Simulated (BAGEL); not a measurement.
# NEVPT2(12,9)/6-31G(d) (density fitting with cc-pvqz-jkfit, spherical functions) run of HNO (nitroxyl)

What is the vertical electron affinity of HNO (nitroxyl) at NEVPT2(12,9)/6-31G* (density fitting with cc-pvqz-jkfit, spherical functions)? 

The calculation is run with BAGEL 1.2.2.

2 further runs of the same task are left out: 2 set aside as unsound or not needed. Runs told in other sessions of the task aren't counted.

### Step 1. Starting point

The species is HNO (3 atoms), meant as a singlet with charge 0. As SMILES, `N=O`. Geometry: relaxed at GFN2-xTB.

Bond lengths: N1–O2 1.201 Å, N1–H3 1.062 Å. Angles: O2–N1–H3 112.4°.

### Step 2. The energy at NEVPT2(12,9)/6-31G(d) (density fitting with cc-pvqz-jkfit, spherical functions)

Contents of calc.json:

```json
{ "bagel": [

{
  "title": "molecule",
  "basis": "6-31gs.json",
  "df_basis": "cc-pvqz-jkfit",
  "angstrom": true,
  "geometry": [
    { "atom": "N", "xyz": [      -0.275940,       0.297220,      -0.114780 ] },
    { "atom": "O", "xyz": [       0.768580,       0.418030,       0.466150 ] },
    { "atom": "H", "xyz": [      -0.492640,      -0.715240,      -0.351380 ] }
  ]
},

{
  "title": "hf"
},

{
  "title": "casscf",
  "nstate": 1,
  "nact": 9,
  "nclosed": 2,
  "maxiter": 200,
  "natocc": true
},

{
  "title": "nevpt2",
  "nstate": 1,
  "nact": 9,
  "nclosed": 2,
  "maxiter": 200,
  "natocc": true,
  "ncore": 2
},

{
  "title": "print",
  "file": "orbitals.molden",
  "orbitals": true
}

]}
```

The basis set 6-31G* is read from a file made from the Basis Set Exchange's data (not shown).

Started as:

```console
$ BAGEL_NUM_THREADS=1 BAGEL calc.json > calc.out
```

The program printed:

```text
* using 1 threads per process

  ===============================================================
  ===============================================================

  *** Geometry ***

  { "atom" : "N", "xyz" : [     -0.521451,      0.561664,     -0.216903 ] },
  { "atom" : "O", "xyz" : [      1.452406,      0.789962,      0.880896 ] },
  { "atom" : "H", "xyz" : [     -0.930955,     -1.351608,     -0.664012 ] },

  Number of auxiliary basis functions:      263

  Since a DF basis is specified, we compute 2- and 3-index integrals:
    o Being stored without compression. Storage requirement is 0.002 GB

  Number of basis functions:       30
  Number of electrons      :       16

    * METHOD: MOLECULE                             0.10

  *** RHF ***

  === Nuclear Repulsion ===
    30.4051266689

      * DIIS with orbital gradients will be used.

[... 6 lines left out ...]
    * SCF iteration converged.
[... 1 line left out ...]
    * Permanent dipole moment:
[... 22 lines left out ...]
    * Second-order optimization converged. *
[... 8 lines left out ...]
[... 16 lines of this table left out ...]
     19  0      -129.91702933     3.10e-10      0.01
    ** throwing out 1 trial vectors **
     20  0 *    -129.91702933     9.88e-11      0.01

     * ci vector, state   0, <S^2> = 0.0000
       222222...     0.9610436410
       22222.2..    -0.1787549755
       222.22.2.    -0.0801241806
       2222.2..2    -0.0561157737
       2222aba.b    -0.0554222929
       2222bab.a    -0.0554222929

    * METHOD: CASSCF                               5.21

    * freezing 2 orbitals

  === DF-NEVPT2 calculation ===

    * 3-index integral transformation done
    * assembly done

      NEVPT2 correlation energy:   -0.1867308414      0.07

          (+0)      0.0000000000
          (+0)'     0.0000000000
          (+1)      0.0000000000
          (+1)'     0.0000000000
          (+2)      0.0000000000
          (-1)      0.0000000000
          (-1)'    -0.0905988758
          (-2)     -0.0961319656

      NEVPT2 total energy:       -130.1037601742

    * METHOD: NEVPT2                              54.73

    * METHOD: PRINT                                0.01

  ===============================================================
```

It took 61 s on 1 thread of Intel Xeon Platinum 8259CL at 2.50GHz (Skylake/Cascade Lake), shared host; peak memory 1.3 GiB.

### Step 3. The doublet anion, same level

calc.json, as its differences from that of step 2:

```diff
@@ -23,2 +23,4 @@
   "nclosed": 2,
+  "charge": -1,
+  "nspin": 1,
   "maxiter": 200,
@@ -32,2 +34,4 @@
   "nclosed": 2,
+  "charge": -1,
+  "nspin": 1,
   "maxiter": 200,
```

The basis set 6-31G* is read from a file made from the Basis Set Exchange's data (not shown).

Started as:

```console
$ BAGEL_NUM_THREADS=1 BAGEL calc.json > calc.out
```

The program printed:

```text
* using 1 threads per process

  ===============================================================
  ===============================================================

  *** Geometry ***

  { "atom" : "N", "xyz" : [     -0.521451,      0.561664,     -0.216903 ] },
  { "atom" : "O", "xyz" : [      1.452406,      0.789962,      0.880896 ] },
  { "atom" : "H", "xyz" : [     -0.930955,     -1.351608,     -0.664012 ] },

  Number of auxiliary basis functions:      263

  Since a DF basis is specified, we compute 2- and 3-index integrals:
    o Being stored without compression. Storage requirement is 0.002 GB

  Number of basis functions:       30
  Number of electrons      :       16

    * METHOD: MOLECULE                             0.17

  *** RHF ***

  === Nuclear Repulsion ===
    30.4051266689

      * DIIS with orbital gradients will be used.

[... 6 lines left out ...]
    * SCF iteration converged.
[... 1 line left out ...]
    * Permanent dipole moment:
[... 22 lines left out ...]
    * Second-order optimization converged. *
[... 1 line left out ...]
     guess   0:   closed 111111...            open ......1..

  === FCI iteration ===

      0  0      -129.73152511     7.45e-03      0.00
      1  0      -129.80079969     2.52e-03      0.00
      2  0      -129.80768388     9.71e-04      0.00
[... 14 lines of this table left out ...]
     17  0 *    -129.80893377     5.98e-11      0.00

     * ci vector, state   0, <S^2> = 0.7500
       222222a..    -0.9796148667
       22222.a2.    -0.0736277908
       222ab22.a    -0.0574409404
       22ba222a.     0.0501239832

    * METHOD: CASSCF                               3.10

    * freezing 2 orbitals

  === DF-NEVPT2 calculation ===

    * 3-index integral transformation done
    * assembly done

      NEVPT2 correlation energy:   -0.2310270151      0.07

          (+0)      0.0000000000
          (+0)'     0.0000000000
          (+1)      0.0000000000
          (+1)'     0.0000000000
          (+2)      0.0000000000
          (-1)      0.0000000000
          (-1)'    -0.0997022834
          (-2)     -0.1313247317

      NEVPT2 total energy:       -130.0399607891

    * METHOD: NEVPT2                              63.68

    * METHOD: PRINT                                0.01

  ===============================================================
```

Run time: 68 s. Hardware: 1 thread of Intel Xeon Platinum 8259CL at 2.50GHz (Skylake/Cascade Lake), shared host; peak memory 1.2 GiB.

### Step 4. What came out

Level: NEVPT2(12,9)/6-31G* (density fitting with cc-pvqz-jkfit, spherical functions), 2 core orbitals frozen.

```
                                         quantity          value
                        singlet HNO: total energy  -130.10376 Eh
                      doublet anion: total energy  -130.03996 Eh
vertical electron affinity (to the doublet anion)      -1.736 eV
```

**Reading.** The anion lies 1.74 eV (168 kJ/mol) above the neutral: the electron isn't bound at this level, and such a value depends on the basis. Without diffuse functions anions come out too high.
